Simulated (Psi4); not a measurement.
**HBS (hydrogen boron sulfide) at SCAN/cc-pVTZ (sweep point 2)**

What is the vertical electron affinity of HBS (hydrogen boron sulfide) at SCAN/cc-pVTZ (sweep point 2)? 

The results are computed with Psi4 1.11.

### 1 The molecule

The species is HBS (3 atoms), meant as a singlet with charge 0. SMILES: `B=S`. The coordinates come from a PBE0-D4/def2-TZVP relaxation.

Bond lengths: B1–S2 1.598 Å, B1–H3 1.175 Å. Angles: S2–B1–H3 180.0°.

### 2 The energy at SCAN/cc-pVTZ (sweep point 2)

The input, calc.in:

```
memory 1600 MB

molecule system {
  0 1
  B     -0.07305681    -0.02751441     0.25464060
  S      0.75432198     0.27899917    -2.63293651
  H     -0.68126517    -0.25148475     2.37827702
  units au
  symmetry c1
}

set {
  reference            rks
  puream               true
  scf_type             pk
  dft_radial_points    99
  dft_spherical_points 590
}

energy("scan/cc-pVTZ")
```

On the command line:

```
psi4 calc.in calc.out -n 1
```

calc.out:

```text
[...]
  Running in c1 symmetry.
[...]
  Nuclear repulsion =   31.801084817391228
[...]
  Multiplicity = 1
[...]
  Nalpha       = 11
  Nbeta        = 11
[...]
    Number of basis functions: 78
[...]
   @RKS iter   1:  -423.57082326758876   -2.69465e-01   5.86381e-03 DIIS/ADIIS
[...]
   @RKS iter   8:  -423.69055906873638   -5.23261e-09   3.30280e-07 DIIS
[...]
    Orbital Energies [Eh]
    ---------------------
    Doubly Occupied:
       1A    -88.545661     2A     -7.859340     3A     -6.688793
       4A     -5.801513     5A     -5.801513     6A     -5.801394
       7A     -0.698232     8A     -0.454448     9A     -0.356723
      10A     -0.281324    11A     -0.281324
[...]
  @RKS Final Energy:  -423.69055906873638
   => Energetics <=
    Nuclear Repulsion Energy =             31.8010848173912279
    One-Electron Energy =                -646.6645701170194798
    Two-Electron Energy =                 221.2733654048881249
    DFT Exchange-Correlation Energy =     -30.1004391739963033
    Empirical Dispersion Energy =           0.0000000000000000
    VV10 Nonlocal Energy =                  0.0000000000000000
    Total Energy =                       -423.6905590687363770
[...]
 Multipole Moments:
 ------------------------------------------------------------------------------------
     Multipole            Electronic (a.u.)      Nuclear  (a.u.)        Total (a.u.)
 ------------------------------------------------------------------------------------
 L = 1.  Multiply by 2.5417464519 to convert [e a0] to [Debye]
 Dipole X            :          0.5065119           -1.0652455           -0.5587336
 Dipole Y            :          0.0518688           -0.1098396           -0.0579708
 Dipole Z            :         -0.0000000            0.0000000           -0.0000000
 Magnitude           :                                                    0.5617329
[...]
```

Wall time 18 s (1 thread of Intel Xeon at 2.70GHz, shared host); peak memory 0.94 GiB.

### 3 The doublet anion, same level

The input, calc.inp:

```
memory 1.6 GB

molecule {
  -1 2
  B     -0.07305681    -0.02751441     0.25464060
  S      0.75432198     0.27899917    -2.63293651
  H     -0.68126517    -0.25148475     2.37827702
  units bohr
  symmetry c1
}

set {
  reference            uks
  puream               true
  scf_type             pk
  dft_radial_points    99
  dft_spherical_points 590
  maxiter              100
}

e = energy('scan/cc-pVTZ')
```

On the command line:

```
psi4 -n 1 calc.inp calc.out
```

calc.out:

```text
[...]
  Running in c1 symmetry.
[...]
  Nuclear repulsion =   31.801084817391228
[...]
  Multiplicity = 2
[...]
  Nalpha       = 12
  Nbeta        = 11
[...]
    Number of basis functions: 78
[...]
   @UKS iter   1:  -423.37081655018579   -6.94580e-02   8.35895e-03 ADIIS/DIIS
[...]
   @UKS iter   9:  -423.65717633744765   -1.66274e-08   4.02855e-07 DIIS
[...]
   @S^2 Observed:                7.565654888E-01
[...]
    Orbital Energies [Eh]
    ---------------------
    Alpha Occupied:
       1A    -88.279530     2A     -7.594436     3A     -6.401164
       4A     -5.537546     5A     -5.536912     6A     -5.535647
       7A     -0.442350     8A     -0.205503     9A     -0.106699
      10A     -0.039616    11A     -0.037673    12A      0.138641
    Alpha Virtual:
      13A      0.164948    14A      0.245498    15A      0.329084
      16A      0.355515    17A      0.358189    18A      0.377941
      19A      0.378443    20A      0.520902    21A      0.525542
      22A      0.526521    23A      0.536200    24A      0.558379
      25A      0.611993    26A      0.612583    27A      0.685883
[...]
  @UKS Final Energy:  -423.65717633744765
   => Energetics <=
    Nuclear Repulsion Energy =             31.8010848173912279
    One-Electron Energy =                -652.3573488229791337
    Two-Electron Energy =                 227.2489991120556851
    DFT Exchange-Correlation Energy =     -30.3499114439154809
    Empirical Dispersion Energy =           0.0000000000000000
    VV10 Nonlocal Energy =                  0.0000000000000000
    Total Energy =                       -423.6571763374476518
[...]
 Multipole Moments:
 ------------------------------------------------------------------------------------
     Multipole            Electronic (a.u.)      Nuclear  (a.u.)        Total (a.u.)
 ------------------------------------------------------------------------------------
 L = 1.  Multiply by 2.5417464519 to convert [e a0] to [Debye]
 Dipole X            :          1.6428043           -1.0652455            0.5775587
 Dipole Y            :          0.1705469           -0.1098396            0.0607073
 Dipole Z            :         -0.0000000            0.0000000           -0.0000000
 Magnitude           :                                                    0.5807404
[...]
```

It took 24 s on 1 thread of Intel Xeon at 2.70GHz, shared host; peak memory 0.94 GiB.

### 4 Summary of results

At SCAN/cc-pVTZ (sweep point 2):

| quantity | value |
| --- | --- |
| singlet HBS: total energy | -423.69056 Eh |
| singlet HBS: dipole moment | 1.43 D |
| singlet HBS: HOMO energy | -7.66 eV |
| singlet HBS: LUMO energy | -1.82 eV |
| singlet HBS: HOMO–LUMO gap | 5.84 eV |
| doublet anion: total energy | -423.65718 Eh |
| doublet anion: HOMO energy (highest over α and β) | 3.77 eV |
| doublet anion: LUMO energy (lowest over α and β) | 4.49 eV |
| doublet anion: ⟨S²⟩ | 0.757 |
| vertical electron affinity (to the doublet anion) | -0.908 eV |

The anion lies 0.91 eV (20.9 kcal/mol) above the neutral: the electron isn't bound at this level, and such a value depends on the basis. Without diffuse functions anions come out too high. The HOMO (doublet anion) lies at positive energy, 3.77 eV, as semi-local functionals often give for anions; only total energies tell whether the electron is bound.
